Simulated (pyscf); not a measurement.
Single points on ωB97X-D3(BJ)/def2-SVP structures (PySCF, gas phase).

Task: For the elementary gas-phase step O=Cr(=O)=O (SMILES [O]=[Cr](=[O])=[O]) + CH₄ (SMILES C) → H₃C–O–CrH(=O)=O (SMILES C[O][CrH](=[O])=[O]) (singlet surface; C–H broken, Cr–H, C–O formed), what barrier and reaction energy does B3LYP-D3(BJ)/def2-TZVP give, measured from the separated reactants?

Result: ΔE‡ = 1.50 eV, ΔE = -1.05 eV. ωB97M-D3(BJ)/def2-TZVP gives 1.56 eV and -1.09 eV. Zero-point energy shifts the barrier by -0.01 eV. It is an addition across a multiple bond or ene-type step, with an imaginary mode of 977i cm⁻¹. On the reactant side the descent ends in an adduct with a C–Cr contact, 0.84 eV under the separated species and 2.42 eV under the saddle at ωB97X-D3(BJ)/def2-TZVP. H₃C–O–CrH(=O)=O lies 0.79 eV over its isomer H₃C–Cr(=O)(=O)–OH (electronic energy, ωB97M-D3(BJ)/def2-TZVP). This is the saddle that the search found; another between the same sides may lie lower.
